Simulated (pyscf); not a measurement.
Structures and frequencies: ωB97X-D3(BJ)/def2-SVP in PySCF.

**Question.** How much does it cost (ΔH, 298 K, ωB97M-D3(BJ)/def2-TZVP) to split H₃C–CH₂–AlH–CH₃ at its Al–H bond into [H₃C–CH₂–Al–CH₃]• + H•?

**Answer.** Al–H to [H₃C–CH₂–Al–CH₃]• + H•: 3.74 eV. The 7 functionals that were run give +3.40 (PBE) to +3.74 eV (ωB97M-D3(BJ)/def2-TZVP). The radicals are drawn with the spin at the cut bond; how far it spreads was not checked. H₃C–CH₂–AlH–CH₃ lies 0.64 eV over its isomer H₃C–Al(CH₃)–CH₃ (electronic energy, ωB97M-D3(BJ)/def2-TZVP). Other isomers of [H₃C–CH₂–Al–CH₃]• were not searched in full and may lie lower.
